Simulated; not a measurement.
# C2H6F radical: geometry at several levels, part 2 of 3

The task, for C2H6F radical: geometry at several levels. Spin multiplicity 2.

Gaussian bases. Earlier steps stand in the parts before.

## (4) Relaxation, HF/6-31G*

Input file input.yaml:

```yaml
crystal:
  periodic: [false, false, false]
  atoms:
    - { symbol: F, position_ang: [-0.06576588, -0.96100147, 1.36090616] }
    - { symbol: C, position_ang: [-0.93853789, 0.5725809, -0.80000044] }
    - { symbol: C, position_ang: [0.50265061, 0.56857327, -1.16508132] }
    - { symbol: H, position_ang: [-0.59994509, -0.56429245, 0.67808364] }
    - { symbol: H, position_ang: [-1.34099227, 1.37030201, -0.15265977] }
    - { symbol: H, position_ang: [-1.67281611, 0.00996621, -1.40066664] }
    - { symbol: H, position_ang: [1.14547907, 0.78634257, -0.2883538] }
    - { symbol: H, position_ang: [0.72689961, 1.35181332, -1.93196588] }
    - { symbol: H, position_ang: [0.82271795, -0.40026436, -1.59824195] }
magnetization:
  spin_polarized: true
  initial_magnetization: 1
basis:
  gaussian: { orbitals: "6-31G*" }
hamiltonian:
  xc: hf
relax:
  f_tol: 0.002
  max_steps: 150
```

Run with:

```console
$ dft run input.yaml --threads 2 --pin off --max-ram 5120MiB --backend cpu --events-out ev --progress --plain --runs-dir out
```

What it wrote:

```text
Warning: RAYON_NUM_THREADS=2 ignored (pool sized by the plan → 2); use --threads N
The last accepted step is kept in <dir> (removed where the run ends without a failure and the disk answers)
Engine: dft, x86_64-unknown-linux-gnu
Functional definition: HF
  exchange = exact_x
  correlation = 0
663 factors; integrals over basis functions are off by at most 3.8e-4 eV
mean field evaluation 1: about -4857.6506 eV, gradient 2.1e1 eV
mean field evaluation 2: about -4857.6850 eV, gradient 2.1e1 eV
mean field evaluation 4: about -4859.8228 eV, gradient 2.4e0 eV
mean field evaluation 8: about -4859.8964 eV, gradient 1.5e-1 eV
mean field -4859.89687628 eV, -178.5979160469 hartree, gradient 5.1e-5 eV, S^2 0.762664; 0 other end points of the search recorded, 0 dependent functions left out
the calculation of the forces begins
reference -4859.89687628 eV, -178.5979160469 hartree; 14, 13 occupied and 43, 44 virtual orbitals, 663 factors
relax step   1: F+E_penalty+E_count = -4859.89687628 eV  Δ(F+E_penalty+E_count) = +0.000e0 eV  max|allowed force component| = 1.551e0 eV/Å  Δτ_max = 0.0000 Å  (40 SCF iters, accepted)
these checks for a lower state are left out or cut short: starts, cluster_reference, orbital_swaps, neighbouring_geometries, increment
663 factors; integrals over basis functions are off by at most 3.5e-4 eV
mean field evaluation 16: about -4860.0476 eV, gradient 1.8e-4 eV
mean field -4860.04759151 eV, -178.6034547292 hartree, gradient 2.2e-5 eV, S^2 0.761238; 0 other end points of the search recorded, 0 dependent functions left out
the calculation of the forces begins
reference -4860.04759151 eV, -178.6034547292 hartree; 14, 13 occupied and 43, 44 virtual orbitals, 663 factors
relax step   2: F+E_penalty+E_count = -4860.04759151 eV  Δ(F+E_penalty+E_count) = -1.507e-1 eV  max|allowed force component| = 8.489e-1 eV/Å  Δτ_max = 0.1917 Å  (35 SCF iters, accepted)
these checks for a lower state are left out or cut short: starts, cluster_reference, orbital_swaps, neighbouring_geometries, increment
663 factors; integrals over basis functions are off by at most 3.4e-4 eV
mean field -4860.06744751 eV, -178.6041844239 hartree, gradient 2.4e-5 eV, S^2 0.761015; 0 other end points of the search recorded, 0 dependent functions left out
the calculation of the forces begins
reference -4860.06744751 eV, -178.6041844239 hartree; 14, 13 occupied and 43, 44 virtual orbitals, 663 factors
relax step   3: F+E_penalty+E_count = -4860.06744751 eV  Δ(F+E_penalty+E_count) = -1.986e-2 eV  max|allowed force component| = 5.491e-1 eV/Å  Δτ_max = 0.1526 Å  (35 SCF iters, accepted)
these checks for a lower state are left out or cut short: starts, cluster_reference, orbital_swaps, neighbouring_geometries, increment
663 factors; integrals over basis functions are off by at most 3.5e-4 eV
mean field evaluation 32: about -4860.0630 eV, gradient 2.7e-5 eV
mean field -4860.06303523 eV, -178.6040222756 hartree, gradient 2.9e-5 eV, S^2 0.761458; 0 other end points of the search recorded, 0 dependent functions left out
the calculation of the forces begins
reference -4860.06303523 eV, -178.6040222756 hartree; 14, 13 occupied and 43, 44 virtual orbitals, 663 factors
relax step   4: F+E_penalty+E_count = -4860.06303523 eV  Δ(F+E_penalty+E_count) = +4.412e-3 eV  max|allowed force component| = 6.679e-1 eV/Å  Δτ_max = 0.1658 Å  (35 SCF iters, rejected (line search))
these checks for a lower state are left out or cut short: starts, cluster_reference, orbital_swaps, neighbouring_geometries, increment
663 factors; integrals over basis functions are off by at most 3.5e-4 eV
mean field -4860.07277548 eV, -178.6043802232 hartree, gradient 2.7e-5 eV, S^2 0.761301; 0 other end points of the search recorded, 0 dependent functions left out
the calculation of the forces begins
reference -4860.07277548 eV, -178.6043802232 hartree; 14, 13 occupied and 43, 44 virtual orbitals, 663 factors
relax step   5: F+E_penalty+E_count = -4860.07277548 eV  Δ(F+E_penalty+E_count) = -5.328e-3 eV  max|allowed force component| = 4.364e-1 eV/Å  Δτ_max = 0.0825 Å  (34 SCF iters, accepted)
these checks for a lower state are left out or cut short: starts, cluster_reference, orbital_swaps, neighbouring_geometries, increment
663 factors; integrals over basis functions are off by at most 3.5e-4 eV
mean field -4860.07474117 eV, -178.6044524612 hartree, gradient 2.8e-5 eV, S^2 0.761117; 0 other end points of the search recorded, 0 dependent functions left out
the calculation of the forces begins
reference -4860.07474117 eV, -178.6044524612 hartree; 14, 13 occupied and 43, 44 virtual orbitals, 663 factors
relax step   6: F+E_penalty+E_count = -4860.07474117 eV  Δ(F+E_penalty+E_count) = -1.966e-3 eV  max|allowed force component| = 2.024e-1 eV/Å  Δτ_max = 0.1000 Å  (34 SCF iters, accepted)
these checks for a lower state are left out or cut short: starts, cluster_reference, orbital_swaps, neighbouring_geometries, increment
663 factors; integrals over basis functions are off by at most 3.5e-4 eV
mean field -4860.07613628 eV, -178.6045037302 hartree, gradient 2.8e-5 eV, S^2 0.761295; 0 other end points of the search recorded, 0 dependent functions left out
the calculation of the forces begins
reference -4860.07613628 eV, -178.6045037302 hartree; 14, 13 occupied and 43, 44 virtual orbitals, 663 factors
relax step   7: F+E_penalty+E_count = -4860.07613628 eV  Δ(F+E_penalty+E_count) = -1.395e-3 eV  max|allowed force component| = 2.722e-2 eV/Å  Δτ_max = 0.0359 Å  (37 SCF iters, accepted)
these checks for a lower state are left out or cut short: starts, cluster_reference, orbital_swaps, neighbouring_geometries, increment
663 factors; integrals over basis functions are off by at most 3.5e-4 eV
mean field -4860.07626688 eV, -178.6045085298 hartree, gradient 1.4e-5 eV, S^2 0.761210; 0 other end points of the search recorded, 0 dependent functions left out
the calculation of the forces begins
reference -4860.07626688 eV, -178.6045085298 hartree; 14, 13 occupied and 43, 44 virtual orbitals, 663 factors
relax step   8: F+E_penalty+E_count = -4860.07626688 eV  Δ(F+E_penalty+E_count) = -1.306e-4 eV  max|allowed force component| = 1.115e-2 eV/Å  Δτ_max = 0.0126 Å  (29 SCF iters, accepted)
these checks for a lower state are left out or cut short: starts, cluster_reference, orbital_swaps, neighbouring_geometries, increment
663 factors; integrals over basis functions are off by at most 3.5e-4 eV
mean field evaluation 64: about -4860.0763 eV, gradient 4.9e-4 eV
mean field -4860.07631089 eV, -178.6045101470 hartree, gradient 1.2e-5 eV, S^2 0.761225; 0 other end points of the search recorded, 0 dependent functions left out
the calculation of the forces begins
reference -4860.07631089 eV, -178.6045101470 hartree; 14, 13 occupied and 43, 44 virtual orbitals, 663 factors
relax step   9: F+E_penalty+E_count = -4860.07631089 eV  Δ(F+E_penalty+E_count) = -4.401e-5 eV  max|allowed force component| = 1.918e-3 eV/Å  Δτ_max = 0.0095 Å  (28 SCF iters, accepted)
these checks for a lower state are left out or cut short: starts, cluster_reference, orbital_swaps, neighbouring_geometries, increment
663 factors; integrals over basis functions are off by at most 3.5e-4 eV
mean field -4860.07634166 eV, -178.6045112780 hartree, gradient 1.4e-5 eV, S^2 0.761236; 0 other end points of the search recorded, 0 dependent functions left out
the calculation of the forces begins
reference -4860.07634166 eV, -178.6045112780 hartree; 14, 13 occupied and 43, 44 virtual orbitals, 663 factors
relax step  10: F+E_penalty+E_count = -4860.07634166 eV  Δ(F+E_penalty+E_count) = -3.078e-5 eV  max|allowed force component| = 6.446e-3 eV/Å  Δτ_max = 0.0224 Å  (30 SCF iters, accepted)
these checks for a lower state are left out or cut short: starts, cluster_reference, orbital_swaps, neighbouring_geometries, increment
663 factors; integrals over basis functions are off by at most 3.5e-4 eV
mean field -4860.07634942 eV, -178.6045115631 hartree, gradient 2.4e-5 eV, S^2 0.761230; 0 other end points of the search recorded, 0 dependent functions left out
the calculation of the forces begins
reference -4860.07634942 eV, -178.6045115631 hartree; 14, 13 occupied and 43, 44 virtual orbitals, 663 factors
relax step  11: F+E_penalty+E_count = -4860.07634942 eV  Δ(F+E_penalty+E_count) = -7.759e-6 eV  max|allowed force component| = 3.600e-3 eV/Å  Δτ_max = 0.0051 Å  (28 SCF iters, accepted)
these checks for a lower state are left out or cut short: starts, cluster_reference, orbital_swaps, neighbouring_geometries, increment
663 factors; integrals over basis functions are off by at most 3.5e-4 eV
mean field -4860.07636430 eV, -178.6045121101 hartree, gradient 9.9e-6 eV, S^2 0.761220; 0 other end points of the search recorded, 0 dependent functions left out
the calculation of the forces begins
reference -4860.07636430 eV, -178.6045121101 hartree; 14, 13 occupied and 43, 44 virtual orbitals, 663 factors
relax step  12: F+E_penalty+E_count = -4860.07636430 eV  Δ(F+E_penalty+E_count) = -1.488e-5 eV  max|allowed force component| = 3.808e-3 eV/Å  Δτ_max = 0.0124 Å  (28 SCF iters, accepted)
these checks for a lower state are left out or cut short: starts, cluster_reference, orbital_swaps, neighbouring_geometries, increment
663 factors; integrals over basis functions are off by at most 3.5e-4 eV
mean field -4860.07637752 eV, -178.6045125959 hartree, gradient 2.8e-5 eV, S^2 0.761223; 0 other end points of the search recorded, 0 dependent functions left out
the calculation of the forces begins
reference -4860.07637752 eV, -178.6045125959 hartree; 14, 13 occupied and 43, 44 virtual orbitals, 663 factors
relax step  13: F+E_penalty+E_count = -4860.07637752 eV  Δ(F+E_penalty+E_count) = -1.322e-5 eV  max|allowed force component| = 1.163e-2 eV/Å  Δτ_max = 0.0260 Å  (36 SCF iters, accepted)
these checks for a lower state are left out or cut short: starts, cluster_reference, orbital_swaps, neighbouring_geometries, increment
663 factors; integrals over basis functions are off by at most 3.5e-4 eV
mean field evaluation 96: about -4860.0764 eV, gradient 1.9e-5 eV
mean field -4860.07638225 eV, -178.6045127695 hartree, gradient 1.9e-5 eV, S^2 0.761226; 0 other end points of the search recorded, 0 dependent functions left out
the calculation of the forces begins
reference -4860.07638225 eV, -178.6045127695 hartree; 14, 13 occupied and 43, 44 virtual orbitals, 663 factors
relax step  14: F+E_penalty+E_count = -4860.07638225 eV  Δ(F+E_penalty+E_count) = -4.722e-6 eV  max|allowed force component| = 6.100e-3 eV/Å  Δτ_max = 0.0033 Å  (27 SCF iters, accepted)
these checks for a lower state are left out or cut short: starts, cluster_reference, orbital_swaps, neighbouring_geometries, increment
663 factors; integrals over basis functions are off by at most 3.5e-4 eV
mean field -4860.07638483 eV, -178.6045128643 hartree, gradient 2.4e-5 eV, S^2 0.761226; 0 other end points of the search recorded, 0 dependent functions left out
the calculation of the forces begins
reference -4860.07638483 eV, -178.6045128643 hartree; 14, 13 occupied and 43, 44 virtual orbitals, 663 factors
relax step  15: F+E_penalty+E_count = -4860.07638483 eV  Δ(F+E_penalty+E_count) = -2.581e-6 eV  max|allowed force component| = 2.759e-3 eV/Å  Δτ_max = 0.0030 Å  (26 SCF iters, accepted)
these checks for a lower state are left out or cut short: starts, cluster_reference, orbital_swaps, neighbouring_geometries, increment
663 factors; integrals over basis functions are off by at most 3.4e-4 eV
mean field -4860.07638754 eV, -178.6045129641 hartree, gradient 1.1e-5 eV, S^2 0.761225; 0 other end points of the search recorded, 0 dependent functions left out
the calculation of the forces begins
reference -4860.07638754 eV, -178.6045129641 hartree; 14, 13 occupied and 43, 44 virtual orbitals, 663 factors
relax step  16: F+E_penalty+E_count = -4860.07638754 eV  Δ(F+E_penalty+E_count) = -2.715e-6 eV  max|allowed force component| = 2.006e-3 eV/Å  Δτ_max = 0.0073 Å  (28 SCF iters, accepted)
these checks for a lower state are left out or cut short: starts, cluster_reference, orbital_swaps, neighbouring_geometries, increment
663 factors; integrals over basis functions are off by at most 3.4e-4 eV
mean field -4860.07638861 eV, -178.6045130034 hartree, gradient 2.3e-5 eV, S^2 0.761223; 0 other end points of the search recorded, 0 dependent functions left out
the calculation of the forces begins
reference -4860.07638861 eV, -178.6045130034 hartree; 14, 13 occupied and 43, 44 virtual orbitals, 663 factors
relax step  17: F+E_penalty+E_count = -4860.07638861 eV  Δ(F+E_penalty+E_count) = -1.070e-6 eV  max|allowed force component| = 2.323e-3 eV/Å  Δτ_max = 0.0057 Å  (27 SCF iters, accepted)
these checks for a lower state are left out or cut short: starts, cluster_reference, orbital_swaps, neighbouring_geometries, increment
663 factors; integrals over basis functions are off by at most 3.5e-4 eV
mean field -4860.07638923 eV, -178.6045130260 hartree, gradient 2.1e-5 eV, S^2 0.761222; 0 other end points of the search recorded, 0 dependent functions left out
the calculation of the forces begins
reference -4860.07638923 eV, -178.6045130260 hartree; 14, 13 occupied and 43, 44 virtual orbitals, 663 factors
relax step  18: F+E_penalty+E_count = -4860.07638923 eV  Δ(F+E_penalty+E_count) = -6.168e-7 eV  max|allowed force component| = 1.782e-3 eV/Å  Δτ_max = 0.0033 Å  (28 SCF iters, accepted)
these checks for a lower state are left out or cut short: starts, cluster_reference, orbital_swaps, neighbouring_geometries, increment
663 factors; integrals over basis functions are off by at most 3.5e-4 eV
mean field -4860.07638971 eV, -178.6045130439 hartree, gradient 1.0e-5 eV, S^2 0.761221; 0 other end points of the search recorded, 0 dependent functions left out
the calculation of the forces begins
reference -4860.07638971 eV, -178.6045130439 hartree; 14, 13 occupied and 43, 44 virtual orbitals, 663 factors
relax step  19: F+E_penalty+E_count = -4860.07638971 eV  Δ(F+E_penalty+E_count) = -4.858e-7 eV  max|allowed force component| = 1.961e-3 eV/Å  Δτ_max = 0.0028 Å  (26 SCF iters, accepted)
these checks for a lower state are left out or cut short: starts, cluster_reference, orbital_swaps, neighbouring_geometries, increment
663 factors; integrals over basis functions are off by at most 3.5e-4 eV
mean field evaluation 128: about -4860.0363 eV, gradient 1.9e-1 eV
mean field -4860.07638977 eV, -178.6045130459 hartree, gradient 1.5e-5 eV, S^2 0.761221; 0 other end points of the search recorded, 0 dependent functions left out
the calculation of the forces begins
reference -4860.07638977 eV, -178.6045130459 hartree; 14, 13 occupied and 43, 44 virtual orbitals, 663 factors
relax step  20: F+E_penalty+E_count = -4860.07638977 eV  Δ(F+E_penalty+E_count) = -5.573e-8 eV  max|allowed force component| = 2.267e-3 eV/Å  Δτ_max = 0.0033 Å  (27 SCF iters, accepted)
these checks for a lower state are left out or cut short: starts, cluster_reference, orbital_swaps, neighbouring_geometries, increment
663 factors; integrals over basis functions are off by at most 3.5e-4 eV
mean field -4860.07638997 eV, -178.6045130532 hartree, gradient 6.0e-5 eV, S^2 0.761221; 0 other end points of the search recorded, 0 dependent functions left out
the calculation of the forces begins
reference -4860.07638997 eV, -178.6045130532 hartree; 14, 13 occupied and 43, 44 virtual orbitals, 663 factors
relax step  21: F+E_penalty+E_count = -4860.07638997 eV  Δ(F+E_penalty+E_count) = -1.976e-7 eV  max|allowed force component| = 1.190e-3 eV/Å  Δτ_max = 0.0008 Å  (23 SCF iters, accepted)
663 factors; integrals over basis functions are off by at most 3.5e-4 eV
mean field -4860.07638997 eV, -178.6045130532 hartree, gradient 6.0e-5 eV, S^2 0.761221; 1 other end points of the search recorded, 0 dependent functions left out
the calculation of the forces begins
reference -4860.07638997 eV, -178.6045130532 hartree; 14, 13 occupied and 43, 44 virtual orbitals, 663 factors
Total energy: -4860.07638997 eV, -178.6045130532 hartree
Atom 0 at    -0.072405    -1.173523     1.567608 Å, force    -0.001004     0.000852    -0.001190 eV/Å
Atom 1 at    -0.952840     0.643053    -0.870405 Å, force    -0.000235    -0.000139    -0.000098 eV/Å
Atom 2 at     0.505616     0.618132    -1.220164 Å, force     0.000898    -0.000394    -0.000409 eV/Å
Atom 3 at    -0.558763    -0.749818     0.919841 Å, force     0.001052    -0.000891     0.001119 eV/Å
Atom 4 at    -1.345597     1.447649    -0.272518 Å, force    -0.000085     0.000303     0.000079 eV/Å
Atom 5 at    -1.660267     0.099592    -1.472431 Å, force    -0.000114    -0.000087     0.000028 eV/Å
Atom 6 at     1.122212     0.874350    -0.365454 Å, force    -0.000127    -0.000013    -0.000354 eV/Å
Atom 7 at     0.730258     1.334804    -2.009939 Å, force    -0.000167    -0.000112     0.000520 eV/Å
Atom 8 at     0.811475    -0.360219    -1.574518 Å, force    -0.000219     0.000482     0.000305 eV/Å
Dipole moment:    -0.180918     0.275358    -0.402317 e Å
```

Wall time 27 s (2 threads of Intel Xeon at 2.50GHz (Skylake/Cascade Lake), shared host); peak memory 0.12 GiB.

The steps of the relaxation:

| step | E - E(step 1) (eV) | largest force component (eV/Å) |
| --- | --- | --- |
| 1 | 0.0000 | 1.5507 |
| 2 | -0.1507 | 0.8489 |
| 3 | -0.1706 | 0.5491 |
| 4 | -0.1662 | 0.6679 |
| 5 | -0.1759 | 0.4364 |
| 6 | -0.1779 | 0.2024 |
| 7 | -0.1793 | 0.0272 |
| 8 | -0.1794 | 0.0111 |
| 9 | -0.1794 | 0.0019 |
| 10 | -0.1795 | 0.0064 |
| 11 | -0.1795 | 0.0036 |
| 12 | -0.1795 | 0.0038 |
| 13 | -0.1795 | 0.0116 |
| 14 | -0.1795 | 0.0061 |
| 15 | -0.1795 | 0.0028 |
| 16 | -0.1795 | 0.0020 |
| 17 | -0.1795 | 0.0023 |
| 18 | -0.1795 | 0.0018 |
| 19 | -0.1795 | 0.0020 |
| 20 | -0.1795 | 0.0023 |
| 21 | -0.1795 | 0.0012 |

Step 1 is the start. Step 4 was tried and not accepted.

Before: Bond lengths: C2–C3 1.487 Å, F1–H4 0.953 Å, C2–H5 1.103 Å, C2–H6 1.103 Å, C3–H7 1.109 Å, C3–H8 1.119 Å, C3–H9 1.108 Å. Angles: C2–C3–H7 111.6°, C2–C3–H8 111.1°, C2–C3–H9 112.2°, H7–C3–H8 106.8°, H7–C3–H9 108.3°, H8–C3–H9 106.6°, C3–C2–H5 120.0°, C3–C2–H6 120.7°, H5–C2–H6 116.5°.

After: Bond lengths: C2–C3 1.500 Å, F1–H4 0.914 Å, C2–H5 1.077 Å, C2–H6 1.076 Å, C3–H7 1.085 Å, C3–H8 1.090 Å, C3–H9 1.085 Å. Angles: C2–C3–H7 111.4°, C2–C3–H8 111.0°, C2–C3–H9 111.4°, H7–C3–H8 107.4°, H7–C3–H9 108.1°, H8–C3–H9 107.4°, C3–C2–H5 119.8°, C3–C2–H6 120.0°, H5–C2–H6 116.6°.

(Continued in part 3 of 3.)
